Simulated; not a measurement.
Consider the atomization: `C/C(S)=C/N` → 3 C• + 7 H• + N• + S•.

Calculated with an electronic-structure code (gas phase, PBE0-D4/def2-TZVP geometries, no zero-point term in ΔE). CCSD(T)/CBS adds triple-zeta CCSD(T) − MP2 to the extrapolated MP2 energy (def2 sets, frozen cores). This one scheme is used for every species, atoms too. No spin–orbit coupling; open shells (•) take unrestricted orbitals. Spin–orbit coupling would lower the free atoms: a little for C, S. Each species was taken in one conformer, which may not be the lowest.

```
     species  HF/CBS(def2) energy (Eh)
`C/C(S)=C/N`                -569.74116
          C•                 -37.69379
          H•                  -0.50000
          N•                 -54.40461
          S•                -397.51451
```

(1) Work out ΔE.

Largest T1 diagnostic among the species: 0.012.

Answers

(1) ΔE = 7 × (-0.50000) + 3 × (-37.69379) + (-54.40461) + (-397.51451) − (-569.74116) = 1.24067 Eh = +3257.4 kJ/mol. CCSD(T)/CBS gives +4576.5 kJ/mol.

In def2-TZVPP, CCSD(T) changes the Hartree–Fock value by +1199.3 kJ/mol (the triples alone add +77.4 kJ/mol) and MP2 changes it by +1268.9 kJ/mol; breaking electron pairs costs correlation energy, which Hartree–Fock lacks. The D4 term adds +40.5 kJ/mol with B3LYP and +21.2 kJ/mol with PBE0; it sums over pairs of atoms, weighted by their polarisabilities, and B3LYP, whose exchange is more repulsive, gets the larger term.

B3LYP here is the variant with VWN-RPA as its local correlation; programs differ in this.

For atomizations the MP2-based limit and the directly extrapolated one differ by several kJ/mol either way, and by 10 to 25 for some Ge, Se and Sn compounds, so smaller differences from it don't rank the levels.

Wall times of runs on species here (12 atoms): PBE0-D4/def2-TZVPP single point, 3 s; PBE0-D4/def2-TZVP relaxation, 30 s; CCSD(T)/def2-TZVPP single point, 2.8 min. They ran on 4 threads of Arm Neoverse V1. The hosts were shared, and the program was a development build.
